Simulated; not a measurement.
The multiplicity was assumed; other spin states weren't computed.

H12NiO6 (charge +2), start 2 (charge 2, multiplicity 3)

Level of theory: PBE0-D3(BJ)/def2-TZVP // PBE-D3(BJ)/def2-SVP.

| Item | Value |
|---|---|
| highest occupied spin orbital | -17.45 eV |
| charge on the central atom (Mulliken) | 0.84 e |
| total energy | -53496.03 eV |
| cost | around 80 core-seconds (rough) |

Bonded distances (Å): Ni1–O2 2.077, Ni1–O5 2.077, Ni1–O8 2.077, Ni1–O11 2.076, Ni1–O14 2.077, Ni1–O17 2.077, O2–H3 0.980, O2–H4 0.978, O5–H6 0.980, O5–H7 0.978, O8–H9 0.980, O8–H10 0.978, O11–H12 0.980, O11–H13 0.979, O14–H15 0.980, O14–H16 0.978, O17–H18 0.980, O17–H19 0.979. Angles (°): O2–Ni1–O5 180.0, O2–Ni1–O8 84.8, O2–Ni1–O11 95.2, O2–Ni1–O14 84.8, O2–Ni1–O17 95.2, O5–Ni1–O8 95.2, O5–Ni1–O11 84.8, O5–Ni1–O14 95.2, O5–Ni1–O17 84.8, O8–Ni1–O11 180.0, O8–Ni1–O14 84.8, O8–Ni1–O17 95.2, O11–Ni1–O14 95.2, O11–Ni1–O17 84.8, O14–Ni1–O17 180.0, Ni1–O2–H3 117.8, Ni1–O2–H4 127.8, H3–O2–H4 106.5, Ni1–O5–H6 117.8, Ni1–O5–H7 127.7, H6–O5–H7 106.5, Ni1–O8–H9 117.8, Ni1–O8–H10 127.8, H9–O8–H10 106.5, Ni1–O11–H12 117.8, Ni1–O11–H13 127.8, H12–O11–H13 106.5, Ni1–O14–H15 117.8, Ni1–O14–H16 127.8, H15–O14–H16 106.5, Ni1–O17–H18 117.8, Ni1–O17–H19 127.8, H18–O17–H19 106.5.
Charge +2, spin multiplicity 3.
